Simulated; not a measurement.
Wall time of one geometry (plane waves) for a 2-atom cell of rock-salt MgO, 8×8×8 k mesh, 4 x GB200 with 72 host threads. The machine ran nothing else. The times include the program's start-up, which makes up most of the time in the four DFT rows, so the small differences between those rows don't rank the levels by cost. Each time is one whole self-consistent calculation from the program's own starting density. EXX+RPA@PBE is a PBE calculation plus the response (150 empty bands, response cutoff 100, 130, 160, 200 eV, norm-conserving potentials). Runs that were refused, crashed or met a hardware fault are not listed.

```csv
level,cutoff,SCF iterations,wall time,times PBE
LDA,420 eV,6,3.5 s,0.96
PBE,420 eV,6,3.6 s,1.0
r²SCAN,500 eV,6,3.4 s,0.94
r²SCAN+rVV10,500 eV,6,3.5 s,0.96
EXX+RPA@PBE,1240 eV,7,___,___
```

**Question.** About how long does EXX+RPA@PBE take, and how many times PBE is that?

**Answer.** 
- EXX+RPA@PBE, wall time: 13 s
- EXX+RPA@PBE, times PBE: 3.6

Ratios come from the unrounded times. They hold for this tiny cell with start-up included: the calculation itself takes about 10.4 s for EXX+RPA@PBE and 0.95 s for PBE, so the ratio without start-up is much larger.

The program is a first-principles code.
